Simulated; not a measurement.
Rock-salt HfC, treated with PBEsol (PAW).

Run with plane-wave cutoff 520 eV, 16×16×16 k mesh, Fermi–Dirac smearing 0.1 eV, perturbation theory, force constants from a 4×4×4 q mesh, scalar-relativistic PAW data made under PBE.

Quasi-harmonic lattice constant against temperature at zero pressure (zero-point motion included); the last value is withheld.

```
T (K)  lattice constant (Å)
-----  --------------------
300                  4.6194
400                  4.6222
500                  4.6252
600                  4.6284
700                  4.6317
800                       ?
```

Question: Fit a straight line to the rows shown and predict the value at 800 K, and give the mean linear expansion coefficient over the rows shown.

Answer: Means: 500 K and 4.62538 Å. Σ(T − T̄)(y − ȳ) = 3.0800 and Σ(T − T̄)² = 100000, so the slope is 3.08e-05 Å/K. Divided by the mean, α = 6.7 × 10⁻⁶/K. At 800 K: 4.62538 + (3.08e-05) × 300 = 4.6346 Å. The run gives 4.6351 Å.

At 300 K the run's own coefficient is 5.6 × 10⁻⁶/K.

Anharmonicity beyond the change of volume is left out, and so is the electrons' share.
